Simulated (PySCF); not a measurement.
**BHCl2 (SMILES [H]B(Cl)Cl) at wB97X-V/STO-3G**

What is the vertical singlet–triplet gap of BHCl2 at wB97X-V/STO-3G? The job is set up through a Python script.

Program for the calculation: PySCF 2.14.0.

23 further runs of the same task are left out: 10 that didn't finish, 13 set aside as unsound or not needed.

### 1 The molecule

BHCl2: 4 atoms, total charge 0, spin state singlet. SMILES: `[H]B(Cl)Cl`. The shape is that of a GFN2-xTB optimisation.

Bond lengths: B1–Cl2 1.701 Å, B1–Cl3 1.702 Å, B1–H4 1.173 Å. Angles: Cl2–B1–Cl3 120.2°, Cl2–B1–H4 119.9°, Cl3–B1–H4 119.9°.

### 2 A single-point energy at wB97X-V/STO-3G

The input, job.py:

```python
from pyscf import gto, dft

molecule = gto.M(
    atom='B -0.067270 -0.112350 0.001160; Cl 1.633390 -0.145760 0.012580; Cl -0.893540 1.375320 -0.017490; H -0.672580 -1.117210 0.003750',
    charge=0,
    max_memory=1860,
    verbose=3,
    basis='sto-3g',
)

calc0 = dft.RKS(molecule, xc='wb97x-v')
calc0.grids.level = 5
calc0.nlcgrids.level = 1
calc0.conv_tol = 1e-10
calc0.kernel()
if not calc0.converged:
    calc0 = calc0.newton().run(calc0.mo_coeff, calc0.mo_occ)

e_tot = calc0.e_tot
print('E = %.10f Eh' % e_tot)
```

Started as:

```sh
$ OMP_NUM_THREADS=1 python job.py
```

The log of the run:

```text
converged SCF energy = -935.486719930313
E = -935.4867199303 Eh
```

Run time: 16 s. Hardware: 1 thread of Arm Neoverse V1, shared host; peak memory 0.22 GiB.

### 3 The triplet at the same level

The input, run.py:

```python
from pyscf import gto, dft

mol = gto.M(
    atom='''
B     -0.127122    -0.212311     0.002192
Cl     3.086660    -0.275446     0.023773
Cl    -1.688546     2.598978    -0.033051
H     -1.270992    -2.111221     0.007086
''',
    max_memory=1860,
    verbose=3,
    charge=0,
    spin=2,
    basis='sto-3g',
    unit='bohr',
)

ks = dft.UKS(mol, xc='wb97x-v')
ks.grids.level = 5
ks.conv_tol = 1e-10
ks.nlcgrids.level = 1
ks.kernel()
if not ks.converged:
    ks = ks.newton().run(ks.mo_coeff, ks.mo_occ)

energy = ks.e_tot
print('Final energy', energy)
```

Started as:

```sh
$ OMP_NUM_THREADS=1 python run.py
```

The log of the run:

```text
WARN: HOMO 0.0450498966704737 >= LUMO -0.388482430312293

WARN: HOMO -0.14859425635617 >= LUMO -0.150456669259897

converged SCF energy = -935.246908645952  <S^2> = 2.0024509  2S+1 = 3.0016335
Final energy -935.2469086459515
```

Run time: 26 s. Hardware: 1 thread of Arm Neoverse V1, shared host; peak memory 0.22 GiB.

### 4 What came out

Level: wB97X-V/STO-3G.

```
                                        quantity          value
                           singlet: total energy  -935.48672 Eh
                          singlet: dipole moment         0.89 D
                            singlet: HOMO energy      -10.36 eV
                            singlet: LUMO energy        2.85 eV
                          singlet: HOMO–LUMO gap       13.21 eV
                           triplet: total energy  -935.24691 Eh
                          triplet: dipole moment         0.71 D
     triplet: HOMO energy (highest over α and β)       -4.10 eV
      triplet: LUMO energy (lowest over α and β)       -4.00 eV
                                   triplet: ⟨S²⟩          2.002
vertical energy of the triplet above the singlet       6.526 eV
```

At this shape the triplet lies 6.53 eV (150 kcal/mol) above the singlet. In a minimal basis such a difference can be off by several eV, whatever the method.
